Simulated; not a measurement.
Job for the program: R-RI-MP2/aug-cc-pVTZ on CH2O2 (SMILES O=CO) with ghost functions. Files ending in .json are basis or fitting sets from the Basis Set Exchange.

Input:
```yaml
crystal:
  periodic: [false, false, false]
  atoms:
    - {symbol: O, position_ang: [1.06929457, -0.99983719, 0.84770382]}
    - {symbol: C, position_ang: [0.46778350, -0.55171561, -0.09122250]}
    - {symbol: O, position_ang: [-0.59998483, 0.24657967, -0.02902505]}
    - {symbol: H, position_ang: [0.72738013, -0.74760930, -1.14021879]}
    - {symbol: H, position_ang: [-0.82289129, 0.41491516, 0.91342077]}
basis:
  gaussian:
    orbitals: aug-cc-pVTZ
    fitting: {mean_field: def2-universal-JKFIT, correlation: aug-cc-pVTZ-RIFIT.json}
    ghost_atoms:
      - {symbol: Se, position_ang: [-1.00958273, 0.53385532, 3.41710959]}
      - {symbol: H, position_ang: [0.12604318, -0.35647416, 3.12627285]}
      - {symbol: H, position_ang: [-1.94009157, -0.60440130, 3.46027547]}
magnetization: {spin_polarized: false}
correlation: {method: mp2, electrons: outside_noble_gas}
scf: {lower_state_search: off}
```

It printed:

```
WARN dft: RAYON_NUM_THREADS=1 ignored (pool sized by the plan → 1); use --threads N
Functional definition: HF
these checks for a lower state are left out or cut short: stability, starts, cluster_reference, orbital_swaps, neighbouring_geometries, increment
integrals: 0.34 GiB planned
567 factors; integrals over basis functions are off by at most 1.1e0 eV
mean field: 0.57 GiB planned
mean field evaluation 1: about -5135.7239 eV, gradient 4.1e1 eV
mean field evaluation 2: about -5137.5150 eV, gradient 2.8e1 eV
mean field evaluation 4: about -5138.6888 eV, gradient 1.9e0 eV
mean field evaluation 8: about -5138.6986 eV, gradient 8.9e-7 eV
mean field -5138.69862385 eV, -188.8436912916 hartree, gradient 8.9e-7 eV, S^2 0.000000; 0 other end points of the search recorded, 0 dependent functions left out
3 core orbitals not correlated
693 factors; their error is unknown
reference -5138.69862385 eV, -188.8436912916 hartree; 9, 9 occupied and 277, 277 virtual orbitals, 693 factors
second order -17.49142962 eV of doubles, -0.00000000 eV of singles
Total energy: -5156.19005348 eV, -189.4864894742 hartree
Checks for a lower state left out: stability, starts, cluster_reference, orbital_swaps, neighbouring_geometries, increment
```

The run converged.

Cost: around 2.8 core-seconds (rough).
